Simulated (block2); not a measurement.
# DMRG/STO-6G run of NClO (SMILES O=NCl)

Aim: the vertical ionisation energy of NClO at DMRG/STO-6G, from 2 runs. 

The results are computed with block2 0.5.4.

3 further runs of the same task are left out: 3 set aside as unsound or not needed.

### 1 The system as given

The species is NClO (3 atoms), meant as a singlet with charge 0. As SMILES, `O=NCl`. The shape is that of a PBE0-D4/def2-TZVP optimisation.

Bond lengths: O1–N2 1.127 Å, N2–Cl3 1.944 Å. Angles: O1–N2–Cl3 113.9°.

### 2 A single-point energy at DMRG/STO-6G

The input, mol.xyz:

```xyz
3
ClNO
O      1.000080    -0.338330     0.513880
N      0.052050    -0.599550    -0.035840
Cl    -1.052130     0.937900    -0.478040
```

The input, run_dmrg.py:

```python
import numpy as np
from pyscf import cc, dft, gto, mcscf, mp, scf
from pyblock2._pyscf.ao2mo import integrals as itg
from pyblock2.driver.core import DMRGDriver, SymmetryTypes

mol = gto.M(atom="mol.xyz", basis="sto-6g", charge=0, verbose=3, max_memory=2000)
print("nao = %d" % (mol.nao))
mf = scf.RHF(mol)
mf.conv_tol = 1e-10
mf.max_cycle = 200
mf.kernel()
if not mf.converged:
    mf = mf.newton().run(mf.mo_coeff, mf.mo_occ)
print(f"E(SCF) = {mf.e_tot:.10f}")
# MP2, CCSD and CCSD(T) with the same frozen core
ref = mf
pt = mp.MP2(ref, frozen=7).run()
mycc = cc.CCSD(ref, frozen=7)
mycc.max_cycle = 150
mycc.kernel()
print("E(MP2) = %.10f" % (pt.e_tot))
if mycc.converged:
    print("CCSD total energy = %.10f" % (mycc.e_tot))
    print("E(CCSD(T)) = %.10f" % (mycc.e_tot + mycc.ccsd_t()))
    print(f"T1 diagnostic = {mycc.get_t1_diagnostic():.4f}")
# a few density functionals on the same geometry and basis
ks = dft.RKS(mol, xc="m062x").set(conv_tol=1e-9, verbose=3).run()
if ks.converged:
    print(f"E(M06-2X) = {ks.e_tot:.8f}")
ks = dft.RKS(mol, xc="r2scan").set(conv_tol=1e-9, verbose=3).run()
if ks.converged:
    print(f"E(r2SCAN) = {ks.e_tot:.8f}")
ks = dft.RKS(mol, xc="lda,vwn5").set(conv_tol=1e-9, verbose=3).run()
if ks.converged:
    print(f"E(SVWN5) = {ks.e_tot:.8f}")
ks = dft.RKS(mol, xc="bhandhlyp").set(conv_tol=1e-9, verbose=3).run()
if ks.converged:
    print(f"E(BHLYP) = {ks.e_tot:.8f}")
# CCSD natural orbitals
occ_no, mo = mcscf.addons.make_natural_orbitals(cc.CCSD(mf, frozen=7).run())
mf.mo_coeff = mo
ncas, n_elec, spin, ecore, h1e, g2e, orb_sym = itg.get_rhf_integrals(mf, ncore=7, ncas=12, pg_symm=False, g2e_symm=1)
driver = DMRGDriver(scratch="./tmp", symm_type=SymmetryTypes.SU2, stack_mem=1500 << 20, n_threads=1)
# order the orbitals along the chain
idx = driver.orbital_reordering(h1e, g2e, method="fiedler")
print("orbital order:", idx.tolist())
h1e = h1e[np.ix_(idx, idx)]
g2e = g2e[np.ix_(idx, idx, idx, idx)]
orb_sym = np.array(orb_sym)[idx]
driver.initialize_system(n_sites=ncas, n_elec=n_elec, spin=spin, orb_sym=orb_sym)
mpo = driver.get_qc_mpo(h1e=h1e, g2e=g2e, ecore=ecore, iprint=0)
ket = driver.get_random_mps(tag="GS", bond_dim=12, nroots=1)
bond_dims = [12] * 3 + [25] * 2 + [50] * 2 + [100] * 4
noises = [0.001] * 3 + [0.0001] * 2 + [0.0001] * 2 + [1e-05] * 4 + [0]
thrds = [1e-08] * 11
e = driver.dmrg(mpo, ket, n_sweeps=17, tol=1e-06, bond_dims=bond_dims, noises=noises, thrds=thrds, iprint=2)
ms, dws, es = driver.get_dmrg_results()
print("max discarded weight = %.3e" % (dws[-1]))
print("E(final) = %.10f" % (e))
dm1 = driver.get_1pdm(ket)
print("occupation numbers =", np.round(np.linalg.eigvalsh(dm1)[::-1], 5).tolist())
c_act = mf.mo_coeff[:, 7:19][:, idx]
dm_ao = c_act @ dm1 @ c_act.T + 2 * mf.mo_coeff[:, :7] @ mf.mo_coeff[:, :7].T
print("dipole moment (debye) =", np.round(scf.hf.dip_moment(mol, dm_ao, verbose=0), 4).tolist())
print(f"max block entropy = {max(driver.get_bipartite_entanglement(ket)):.4f}")
# exact diagonalisation in the same space
ci = mcscf.CASCI(mf, 12, (9, 9))
ci.fix_spin_(ss=0)
ci.fcisolver.conv_tol = 1e-10
ci.fcisolver.max_cycle = 200
ci.kernel()
print("exact diagonalisation = %.10f" % (ci.e_tot))
```

Command:

```sh
python run_dmrg.py
```

Log:

```text
nao = 19
[... 14 lines left out ...]
converged SCF energy = -585.465337280622
[... 46 lines left out ...]
 <-- Site =    4-   5 .. Mmps =   12 Ndav =   9 E =   -586.6456768596 Error = 4.31e-05 FLOPS = 9.21e+08 Tdav = 0.00 T = 0.01
[... 36 lines left out ...]
 <-- Site =    7-   8 .. Mmps =   25 Ndav =   6 E =   -586.8605554112 Error = 1.88e-08 FLOPS = 1.45e+09 Tdav = 0.00 T = 0.01
[... 36 lines left out ...]
 <-- Site =   10-  11 .. Mmps =    3 Ndav =   1 E =   -586.8719177244 Error = 0.00e+00 FLOPS = 1.33e+08 Tdav = 0.00 T = 0.00
[... 27 lines left out ...]
 --> Site =    8-   9 .. Mmps =   50 Ndav =   2 E =   -586.8735172652 Error = 1.32e-09 FLOPS = 1.82e+09 Tdav = 0.00 T = 0.02
[... 36 lines left out ...]
 --> Site =    5-   6 .. Mmps =  100 Ndav =   5 E =   -586.8736489680 Error = 1.75e-07 FLOPS = 4.16e+09 Tdav = 0.14 T = 0.38
[... 36 lines left out ...]
 --> Site =    2-   3 .. Mmps =   35 Ndav =   1 E =   -586.8736488310 Error = 0.00e+00 FLOPS = 2.60e+09 Tdav = 0.00 T = 0.03
[... 22 lines left out ...]
 <-- Site =    5-   6 .. Mmps =  100 Ndav =   2 E =   -586.8736492587 Error = 9.75e-08 FLOPS = 4.19e+09 Tdav = 0.06 T = 0.28
 <-- Site =    4-   5 .. Mmps =  100 Ndav =   2 E =   -586.8736494226 Error = 1.02e-07 FLOPS = 4.15e+09 Tdav = 0.04 T = 0.13
 <-- Site =    3-   4 .. Mmps =  100 Ndav =   1 E =   -586.8736490159 Error = 5.75e-19 FLOPS = 3.67e+09 Tdav = 0.01 T = 0.06
 <-- Site =    2-   3 .. Mmps =   91 Ndav =   1 E =   -586.8736490159 Error = 8.80e-20 FLOPS = 2.64e+09 Tdav = 0.00 T = 0.04
 <-- Site =    1-   2 .. Mmps =   75 Ndav =   1 E =   -586.8736490159 Error = 7.85e-20 FLOPS = 1.61e+09 Tdav = 0.00 T = 0.02
 <-- Site =    0-   1 .. Mmps =   41 Ndav =   1 E =   -586.8736490159 Error = 2.54e-20 FLOPS = 7.39e+08 Tdav = 0.00 T = 0.01
[... 8 lines left out ...]
max discarded weight = 1.023e-07
E(final) = -586.8736494226
occupation numbers = [1.99971, 1.99954, 1.99752, 1.98984, 1.98427, 1.97606, 1.96871, 1.91724, 1.88921, 0.14228, 0.1087, 0.02692]
dipole moment (debye) = [1.6995, -1.1585, 0.8105]
max block entropy = 0.3648
CASCI E = -586.873649945634  E(CI) = -71.7817435271808  S^2 = 0.0000000
exact diagonalisation = -586.8736499456
```

Wall time 14 s (1 thread of Arm Neoverse V2, shared host); peak memory 0.3 GiB.

### 3 The doublet cation: the energy at DMRG/STO-6G

The input, dmrg.py:

```python
import numpy as np
from pyscf import cc, dft, gto, mcscf, mp, scf
from pyblock2._pyscf.ao2mo import integrals as itg
from pyblock2.driver.core import DMRGDriver, SymmetryTypes

geom = [
    ("O", (1.000080, -0.338330, 0.513880)),
    ("N", (0.052050, -0.599550, -0.035840)),
    ("Cl", (-1.052130, 0.937900, -0.478040)),
]
mol = gto.M(
    atom=geom,
    basis="sto-6g",
    charge=1,
    spin=1,
    verbose=4,
)
print("nao = %d" % (mol.nao))
mf = scf.ROHF(mol)
mf.conv_tol = 1e-10
mf.max_cycle = 200
mf.kernel()
if not mf.converged:
    mf = mf.newton().run(mf.mo_coeff, mf.mo_occ)
print(f"SCF energy = {mf.e_tot:.10f}")
# MP2, CCSD and CCSD(T) with the same frozen core
ref = scf.UHF(mol).run(mf.make_rdm1(), conv_tol=1e-10)
pt = mp.MP2(ref, frozen=7).run()
mycc = cc.CCSD(ref, frozen=7)
mycc.max_cycle = 150
mycc.kernel()
print(f"MP2 total energy = {pt.e_tot:.10f}")
if mycc.converged:
    print("E(CCSD) = %.10f" % (mycc.e_tot))
    print(f"CCSD(T) total energy = {mycc.e_tot + mycc.ccsd_t():.10f}")
# a few density functionals on the same geometry and basis
ks = dft.UKS(mol, xc="m062x").set(conv_tol=1e-9, verbose=3).run(mf.make_rdm1())
if ks.converged:
    print(f"E(M06-2X) = {ks.e_tot:.8f}")
ks = dft.UKS(mol, xc="r2scan").set(conv_tol=1e-9, verbose=3).run(mf.make_rdm1())
if ks.converged:
    print(f"E(r2SCAN) = {ks.e_tot:.8f}")
ks = dft.UKS(mol, xc="lda,vwn5").set(conv_tol=1e-9, verbose=3).run(mf.make_rdm1())
if ks.converged:
    print("E(SVWN5) = %.8f" % (ks.e_tot))
ks = dft.UKS(mol, xc="bhandhlyp").set(conv_tol=1e-9, verbose=3).run(mf.make_rdm1())
if ks.converged:
    print(f"E(BHLYP) = {ks.e_tot:.8f}")
ncas, n_elec, spin, ecore, h1e, g2e, orb_sym = itg.get_rhf_integrals(mf, ncore=7, ncas=12, pg_symm=False, g2e_symm=1)
drv = DMRGDriver(scratch="./tmp", symm_type=SymmetryTypes.SU2, stack_mem=1500 << 20, n_threads=1)
# order the orbitals along the chain
idx = drv.orbital_reordering(h1e, g2e, method="fiedler")
print("orbital order:", idx.tolist())
h1e = h1e[np.ix_(idx, idx)]
g2e = g2e[np.ix_(idx, idx, idx, idx)]
orb_sym = np.array(orb_sym)[idx]
drv.initialize_system(n_sites=ncas, n_elec=n_elec, spin=spin, orb_sym=orb_sym)
mpo = drv.get_qc_mpo(h1e=h1e, g2e=g2e, ecore=ecore, iprint=0)
occs = np.array([1.9] * 8 + [1.0] * 1 + [0.1] * 3)[idx]
mps = drv.get_random_mps(tag="GS", bond_dim=25, nroots=1, occs=occs)
bond_dims = [25] * 4 + [50] * 2 + [100] * 3
noises = [0.0001] * 4 + [0.0001] * 2 + [1e-05] * 3 + [0]
thrds = [1e-07] * 9
e = drv.dmrg(mpo, mps, n_sweeps=15, tol=1e-06, bond_dims=bond_dims, noises=noises, thrds=thrds, iprint=2)
ms, dws, es = drv.get_dmrg_results()
print("discarded weight = %.3e" % (dws[-1]))
print("final energy = %.10f" % (e))
# FCI check
ci = mcscf.CASCI(mf, 12, (9, 8))
ci.fix_spin_(ss=0.75)
ci.fcisolver.conv_tol = 1e-10
ci.fcisolver.max_cycle = 200
ci.kernel()
print(f"exact diagonalisation = {ci.e_tot:.10f}")
```

Command:

```sh
python dmrg.py
```

Log:

```text
[INPUT] verbose = 4
[INPUT] num. atoms = 3
[INPUT] num. electrons = 31
[INPUT] charge = 1
[INPUT] spin (= nelec alpha-beta = 2S) = 1
[INPUT] symmetry False subgroup None
[INPUT] Mole.unit = angstrom
[INPUT] Symbol           X                Y                Z      unit          X                Y                Z       unit  Magmom
[INPUT]  1 O      1.000080000000  -0.338330000000   0.513880000000 AA    1.889877302655  -0.639351039724   0.971092460891 Bohr   0.0
[INPUT]  2 N      0.052050000000  -0.599550000000  -0.035840000000 AA    0.098360244784  -1.132985297983  -0.067727784304 Bohr   0.0
[INPUT]  3 Cl    -1.052130000000   0.937900000000  -0.478040000000 AA   -1.988237547439   1.772374132230  -0.903364676587 Bohr   0.0

nuclear repulsion = 86.2494625031143
number of shells = 11
number of NR pGTOs = 114
number of NR cGTOs = 19
basis = sto-6g
ecp = {}
CPU time:         0.42
nao = 19

[... 673 lines left out ...]
MP2 total energy = -586.5342436111
[... 84 lines left out ...]
 <-- Site =    9-  10 .. Mmps =   10 Ndav =   5 E =   -586.5202765234 Error = 0.00e+00 FLOPS = 7.27e+08 Tdav = 0.00 T = 0.01
[... 26 lines left out ...]
 --> Site =    8-   9 .. Mmps =   25 Ndav =   4 E =   -586.5453488407 Error = 1.54e-05 FLOPS = 1.31e+09 Tdav = 0.00 T = 0.01
[... 35 lines left out ...]
 --> Site =    4-   5 .. Mmps =   50 Ndav =  11 E =   -586.5474396114 Error = 1.18e-05 FLOPS = 2.84e+09 Tdav = 0.03 T = 0.06
[... 35 lines left out ...]
 --> Site =    0-   1 .. Mmps =    4 Ndav =   1 E =   -586.5503392304 Error = 0.00e+00 FLOPS = 3.80e+08 Tdav = 0.00 T = 0.00
[... 26 lines left out ...]
 <-- Site =    3-   4 .. Mmps =  100 Ndav =   4 E =   -586.5514478735 Error = 1.20e-07 FLOPS = 3.57e+09 Tdav = 0.03 T = 0.10
[... 35 lines left out ...]
 <-- Site =    7-   8 .. Mmps =  100 Ndav =   2 E =   -586.5514599190 Error = 3.19e-09 FLOPS = 3.46e+09 Tdav = 0.01 T = 0.06
[... 21 lines left out ...]
 --> Site =    5-   6 .. Mmps =  100 Ndav =   5 E =   -586.5515361050 Error = 2.58e-05 FLOPS = 4.22e+09 Tdav = 0.22 T = 0.47
 --> Site =    6-   7 .. Mmps =  100 Ndav =   4 E =   -586.5514838659 Error = 6.70e-06 FLOPS = 4.20e+09 Tdav = 0.12 T = 0.36
 --> Site =    7-   8 .. Mmps =  100 Ndav =   2 E =   -586.5514619503 Error = 2.93e-09 FLOPS = 3.54e+09 Tdav = 0.01 T = 0.08
 --> Site =    8-   9 .. Mmps =  100 Ndav =   1 E =   -586.5514619364 Error = 1.91e-19 FLOPS = 2.35e+09 Tdav = 0.00 T = 0.04
 --> Site =    9-  10 .. Mmps =   58 Ndav =   1 E =   -586.5514619364 Error = 6.81e-20 FLOPS = 1.42e+09 Tdav = 0.00 T = 0.03
 --> Site =   10-  11 .. Mmps =   32 Ndav =   1 E =   -586.5514619364 Error = 1.34e-20 FLOPS = 4.84e+08 Tdav = 0.00 T = 0.01
[... 8 lines left out ...]
discarded weight = 2.583e-05
final energy = -586.5515361050

******** <class 'pyscf.mcscf.casci.CASCI'> ********
CAS (9e+8e, 12o), ncore = 7, nvir = 0
natorb = False
canonicalization = True
sorting_mo_energy = False
max_memory 1800 MB (current use 317 MB)
******** <class 'pyscf.fci.addons.SpinPenaltyFCISolver'> ********
max. cycles = 200
conv_tol = 1e-10
davidson only = True
linear dependence = 1e-12
level shift = 0.001
max iter space = 12
max_memory 1800 MB
nroots = 1
pspace_size = 400
spin = None
Density matrix diagonal elements [1.9912244  1.99291972 1.98475659 1.93608445 1.91662109 1.96266147
 1.97514078 1.59978401 1.37899281 0.11666048 0.11589293 0.02926128]
CASCI converged
CASCI E = -586.551629055303  E(CI) = -71.4578660259814  S^2 = 0.7500000
exact diagonalisation = -586.5516290553
```

It took 26 s on 1 thread of Arm Neoverse V2, shared host; peak memory 0.3 GiB.

### 4 Outcome

Level: DMRG/STO-6G, 7 core orbitals frozen.

```
                                                                   quantity          value
                                           run 1, DMRG/STO-6G: total energy  -586.87365 Eh
run 1, DMRG/STO-6G: dipole moment (of the density that the program reports)         2.21 D
                         run 1, DMRG/STO-6G: T1 diagnostic of the CCSD step          0.018
                                               doublet cation: total energy  -586.55154 Eh
                         vertical ionisation energy (to the doublet cation)       8.765 eV
```

What this shows: The vertical ionisation energy comes to 8.77 eV (846 kJ/mol). In a minimal basis such a difference can be off by several eV, whatever the method.
